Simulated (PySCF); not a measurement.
**Question.** What does the GFN2-xTB structure of `FC(Cl)(Cl)Cl` (CFCl3) look like in three dimensions?

**Answer.** 
```xyz
5
CCl3F angstrom
F      0.060   -0.141    1.396
C      0.005   -0.006    0.067
Cl    -0.458    1.661   -0.313
Cl     1.603   -0.371   -0.604
Cl    -1.201   -1.140   -0.563
```

Orientation and origin are arbitrary. Atoms count from 1 in this order. All 3 C–Cl bonds measure 1.771 Å.

Bonds between heavy atoms (Å): F1–C2 1.337, C2–Cl3 1.771, C2–Cl4 1.771, C2–Cl5 1.771.

The geometry is computed with GFN2-xTB (gas phase).

Point group: C3v (every atom within 0.08 Å of its image). No GFN2-xTB frequencies stand behind this structure, so it isn't proved a minimum.

***

Task: Write Cartesian coordinates for silanimine, `N=[SiH2]` as optimised with GFN2-xTB.

Result: 
```xyz
5
H3NSi angstrom
N      1.086   -0.466   -0.030
Si    -0.441    0.039   -0.029
H      1.895    0.103    0.167
H     -1.416   -0.989   -0.347
H     -1.114    1.316    0.221
```

Orientation and origin are arbitrary. Atoms count from 1 in this order. Si2 (silicon bonded to N and 2 H) is planar (angles 135.3°, 114.5° and 110.2°, sum 360.0°, 0.00 Å off the plane of its three neighbours).

Bonds between heavy atoms (Å): N1=Si2 1.608.

Computed geometry: GFN2-xTB, gas phase.

Point group: Cs (every atom within 0.08 Å of its image). Stationary, but not proved a minimum.

***

Problem. What does the GFN2-xTB structure of `Fc1ccccc1Cl` look like in three dimensions?

Solution. 
Z-matrix in Å and degrees, rows numbered from 1:
```
F 
C   1  1.3441
C   2  1.3828  1  118.99
C   3  1.3838  2  119.33  1  -179.98
C   4  1.3847  3  120.03  2     0.01
C   5  1.3841  4  120.44  3    -0.04
C   6  1.3868  5  120.03  4     0.00
Cl  7  1.7265  2  120.34  1    -0.06
H   3  1.0784  2  119.00  1     0.03
H   4  1.0786  3  119.68  2  -179.98
H   5  1.0788  4  120.06  3   179.96
H   6  1.0783  5  120.75  4  -179.96
```

The 8 heavy atoms lie in one plane (0.001 Å rms). The 6-membered ring C2–C3–C4–C5–C6–C7 has internal angles of 119.0° to 121.1° (sum 720°, against 720° for a flat polygon); it is planar, 0.00 Å rms from its mean plane, widest ring torsion 0°.

The geometry is computed with GFN2-xTB (gas phase).

Point group: Cs (tolerance 0.08 Å). No GFN2-xTB frequencies stand behind this structure, so it isn't proved a minimum.

***

**Question.** Give a GFN2-xTB geometry of `C1=CC=NC=C1`.

**Answer.** 
Z-matrix in Å and degrees, rows numbered from 1:
```
C 
C   1  1.3859
C   2  1.3868  1  118.22
N   3  1.3216  2  123.41  1    -0.08
C   4  1.3216  3  118.07  2    -0.00
C   1  1.3859  2  118.68  3     0.09
H   1  1.0809  2  120.67  3  -179.93
H   2  1.0792  1  121.18  3  -179.98
H   3  1.0823  2  121.10  1   179.94
H   5  1.0826  4  115.51  3  -179.91
H   6  1.0794  1  121.18  2   179.95
```

All 4 C–C bonds measure 1.386 to 1.387 Å. The 6 heavy atoms lie in one plane (0.000 Å rms). The 6-membered ring C1–C2–C3–N4–C5–C6 has internal angles of 118.1° to 123.4°; it is planar, 0.00 Å rms from its mean plane, widest ring torsion 0°.

Structure optimised with GFN2-xTB, isolated species.

Point group: C2v (every atom within 0.08 Å of its image). Stationary, but not proved a minimum.

These are computed values.

Time and hardware: 4 timed runs behind this (inputs of 5 to 12 atoms) took 2.8 to 21 s of wall time each, on one thread of Intel Xeon at 2.3 GHz (where recorded). Some hosts were shared, so the times are rough.
